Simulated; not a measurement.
## C4HF: structure from calculated spectroscopic constants

These gas-phase data were calculated for one isomer of C4HF at PBE0-D3(BJ)/def2-SVP (harmonic, unscaled wavenumbers; equilibrium rotational constants with average atomic masses):

* rotational constants: 51.2, 2.38, 2.275 GHz
* all wavenumbers above 1500 cm⁻¹: 3213, 2206, 1765
* dipole moment: 3.59 D (PBE0/def2-TZVPD)

Candidates:

(1) `C#CC#CF`, a singlet
(2) `[C]=C=C=CF`, a singlet

Which structure fits?

Candidate (2). No mode falls between 3300 and 3560 cm⁻¹, where the ≡C–H stretch of (1) would stand.

The same quantities for all candidates:

```tsv
	rotational constants (GHz)	wavenumbers above 1500 cm⁻¹	dipole (D)	E above the lowest, PBE0-D3(BJ)/def2-SVP (kcal/mol)
(1)	2.027	3490, 2468, 2218	0.26	0.0
(2)	51.2, 2.38, 2.275	3213, 2206, 1765	3.59	43.1
```

Programs: an electronic-structure code.

Cost: 6 timed runs behind this (inputs of 6 atoms) took 3.9 to 31 s of wall time each (median 7.7 s), on 2 threads of Intel Xeon at 2.7 GHz. The hosts were shared, and the program was a development build.
